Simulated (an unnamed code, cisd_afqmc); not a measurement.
Species: AlF2, charge 0, doublet. AlF2 (SMILES [Al]([F])[F], doublet).
B3LYP-D3(BJ)/def2-TZVP minimum from the unnamed code:
```xyz
3

Al    -0.0022     0.4808     0.0049
F      1.4323    -0.3405    -0.0081
F     -1.4291    -0.3540     0.0011
```
Charge 0, spin multiplicity 2.

Quantity: enthalpy of formation at 298 K (by atomisation, with harmonic B3LYP-D3(BJ) thermal terms and the atoms' measured values of the G2/97 table; no spin-orbit terms), in kJ/mol. Open shells are spin-unrestricted; no spin-orbit coupling. Correlated methods leave the cores frozen. Rows without X2C or -DK are non-relativistic. AFQMC is phaseless with a CISD trial state; ± is one standard error, without the phaseless bias. Outlying blocks are dropped, and bars are widened where a walk drifts. Over all cases where full CI ran beside it in this data, AFQMC minus full CI had a median of +0.1 mEh and passed +0.4 mEh in a tenth of the cases. CBS(X,Y): correlation extrapolated as X^-3, Hartree-Fock from the larger set (Q,5: extrapolated as (X+1)exp(-9√X)). A bracket is a step between two methods taken in the basis named. Functionals run without relativity, which enters their misses. Double hybrids freeze cores in their MP2 part. 'core' is core correlation in cc-pwCVTZ (1s frozen past Ne), 'X2C' scalar relativity in cc-pVTZ-DK, both at CCSD(T). For partners of very few electrons the exact lower level stands in for a higher one.

| level | program | enthalpy of formation at 298 K (kJ/mol) | difference against the last row |
|---|---|---|---|
| PBE/def2-TZVPD | unnamed code | -647.7 | -3.2 |
| B3LYP/def2-TZVPD | unnamed code | -610.7 | 33.8 |
| PBE0/def2-TZVPD | unnamed code | -604.1 | 40.4 |
| CAM-B3LYP/def2-TZVPD | unnamed code | -631.7 | 12.8 |
| B2GP-PLYP/def2-TZVPD | unnamed code | -626.9 | 17.6 |
| MP2/cc-pV(5+d)Z | unnamed code | -721.7 | -77.2 |
| CCSD/cc-pV(T+d)Z | unnamed code | -575.4 | 69.1 |
| CCSD(T)/cc-pV(T+d)Z | unnamed code | -596.4 | 48.1 |
| CCSD(T)/cc-pV(Q+d)Z | unnamed code | -633.3 | 11.2 |
| CCSD(T)/CBS(cc-pV(T+d)Z,cc-pV(Q+d)Z) | unnamed code | -648.3 | -3.8 |
| CCSD(T)/CBS(cc-pV(Q+d)Z,cc-pV(5+d)Z) | unnamed code | -649.5 | -5.0 |
| CCSDT(Q)/cc-pV(D+d)Z | unnamed code | -502.5 | 142.0 |
| AFQMC/CISD/cc-pV(D+d)Z | cisd_afqmc | -502.9 ± 1.2 | 141.6 |
| AFQMC/CISD/cc-pV(T+d)Z | cisd_afqmc | -595.9 ± 1.1 | 48.6 |
| CCSD(T)/CBS(cc-pV(Q+d)Z,cc-pV(5+d)Z) + [AFQMC/CISD - CCSD(T)]/cc-pV(T+d)Z + core + X2C | unnamed code + cisd_afqmc | -642.2 ± 1.1 | 2.3 |
| CCSD(T)/CBS(cc-pV(Q+d)Z,cc-pV(5+d)Z) + [CCSDT(Q) - CCSD(T)]/cc-pV(D+d)Z + core + X2C | unnamed code | -644.5 | 0.0 |
